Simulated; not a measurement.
C$_{2}$H$_{3}$NS (`N=CC=S`). Charge 0, multiplicity 1.

Cartesian coordinates in Å:
```
N 0.5000 -1.2551 0.7552
C 0.4449 -0.0077 0.5581
C -0.3436 0.6695 -0.4992
S -1.2682 -0.0819 -1.5803
H -0.0918 -1.7314 0.0625
H 1.0218 0.6486 1.2135
H -0.2631 1.7580 -0.5098
```

(1) What are the harmonic wavenumbers in cm⁻¹ at PBE0-D4/def2-TZVP (finite differences of forces, unscaled)? (An estimate is asked.)

(2) Is this a minimum?

(3) Give the ideal-gas thermochemistry at 298.15 K and 1 bar (rigid rotor, harmonic oscillator; point group Cs, symmetry number 1).

(4) And at 400, 500, 600, 800 and 1000 K?

Answers

(1) The calculation gave: 134, 259, 661, 688, 878, 960, 1138, 1154, 1225, 1381, 1425, 1705, 3104, 3122, 3376.

(2) Yes, all 15 modes are real.

(3) Zero-point energy 126.9 kJ/mol; H(298) − E = 140.9 kJ/mol; entropy 289.5 J/(mol·K), of which translation 162.4, rotation 103.3, vibration 23.8; G(298) − E = 54.6 kJ/mol.

(4) 
```csv
T (K),H − E (kJ/mol),S (J/mol/K),G − E (kJ/mol)
400,148.1,310.1,24.1
500,156.4,328.5,-7.9
600,165.7,345.5,-41.6
800,186.7,375.7,-113.8
1000,210.2,401.8,-191.6
```

Wall times of runs on this molecule (7 atoms): PBE0-D4/def2-TZVP relaxation, 19 s; PBE0-D4/def2-TZVP vibrational analysis, 80 s. They ran on 2 threads of Arm Neoverse V1. The hosts were shared with other jobs. The program was a development build.
